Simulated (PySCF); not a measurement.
COS. Atoms are numbered in the order given.

```xyz
3

O      0.0000     0.0000    -1.6805
C      0.0000     0.0000    -0.5250
S      0.0000     0.0000     1.0371
```

The structure is a stationary point at B3LYP-D3(BJ)/def2-TZVP.

Computed with B3LYP/def2-TZVPD (PySCF).

Mulliken values depend strongly on the basis, most of all with diffuse functions as here. ESP charges are fitted to the potential on shells at 1.4 to 2.0 van der Waals radii. Atomic charges (e):

| atom | Mulliken | IAO | meta-Löwdin | ESP fit |
|---|---|---|---|---|
| O1 | -0.27 | -0.27 | -0.26 | -0.17 |
| C2 | 0.58 | 0.25 | 0.27 | 0.21 |
| S3 | -0.31 | 0.03 | -0.01 | -0.04 |
